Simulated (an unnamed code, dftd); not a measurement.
Species: C2H5O, charge 0, doublet. C2H5O (SMILES C[CH]O, doublet).
B3LYP-D3(BJ)/def2-TZVP minimum from the unnamed code:
```
C
O 1 1.3741
H 2 0.9628 1 109.63
H 1 1.0856 2 116.67 3 -26.31
C 1 1.4793 4 121.35 2 148.14
H 5 1.0905 1 110.30 4 37.29
H 5 1.0936 6 108.40 1 -121.60
H 5 1.1007 6 107.78 7 -115.40
```
Charge 0, spin multiplicity 2.

Quantity: enthalpy of formation at 298 K (by atomisation, with harmonic B3LYP-D3(BJ) thermal terms and the atoms' measured values of the G2/97 table; no spin-orbit terms), in kJ/mol. Radicals and triplets start from unrestricted determinants; spin-orbit coupling is neglected. Correlated methods leave the cores frozen. Rows without X2C or -DK are non-relativistic. CBS(X,Y): correlation extrapolated as X^-3, Hartree-Fock from the larger set. A bracket is a step between two methods taken in the basis named. Functionals run without relativity, which enters their misses. Double hybrids freeze cores in their MP2 part. '+ core + X2C': CCSD(T) terms for core correlation (cc-pwCVTZ) and scalar relativity (cc-pVTZ-DK). For partners of very few electrons the exact lower level stands in for a higher one.

```
level                                                                            program  enthalpy of formation at 298 K (kJ/mol)  difference against the last row
------------------------------------------------------------------------  --------------  ---------------------------------------  -------------------------------
PBE0/def2-TZVPD                                                                  unnamed                                    -65.5                             -4.8
r2SCANh-D4/def2-TZVPD                                                    unnamed + dftd4                                    -55.8                              4.9
wB97M-V/def2-TZVPD                                                               unnamed                                    -58.3                              2.4
B2GP-PLYP-D4/def2-TZVPD                                                  unnamed + dftd4                                    -13.7                             47.0
CCSD/cc-pVQZ                                                                     unnamed                                     18.4                             79.1
CCSD/CBS(cc-pVTZ,cc-pVQZ)                                                        unnamed                                     -7.2                             53.5
CCSD(T)/cc-pVDZ                                                                  unnamed                                    174.5                            235.2
CCSDT(Q)/cc-pVDZ                                                                 unnamed                                    172.1                            232.8
CCSD(T)/CBS(cc-pVTZ,cc-pVQZ) + [CCSDT(Q) - CCSD(T)]/cc-pVDZ + core + X2C         unnamed                                    -60.7                              0.0
```
